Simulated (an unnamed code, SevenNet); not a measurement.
For chalcopyrite AgInSe2, the machine-learned potential SevenNet-l3i5 (trained on PBE and PBE+U data) gives:

| Item | Value |
|---|---|
| lattice parameter a | 6.212 Å |
| c axis length | 12.042 Å |
| bulk modulus | 44.1 GPa |

### Question
What does r²SCAN in the unnamed code (plane waves, PAW) give for the same quantities?

### Answer

- lattice constant a: 6.148 Å (decreases by 1.0 %)
- lattice parameter c: 11.884 Å (decreases by 1.3 %)
- bulk modulus: 51.0 GPa (rises by 16 %)

Changes are worked out from the printed values.

Unless a cell is named, each level is at its own relaxed cell (SevenNet-l3i5 29.04, r²SCAN 28.08 Å³/atom).

Caveats: the bulk modulus is −V dP/dV from two relaxed cells at ±2 % in volume (r²SCAN); the relaxation could not lower the start's symmetry, so the cell can be a saddle point above a distorted one (SevenNet-l3i5, r²SCAN). The unnamed code's density-functional and Hartree–Fock values are scalar-relativistic unless marked +SOC, with PAW data made under PBE.

The unnamed code is a first-principles code.
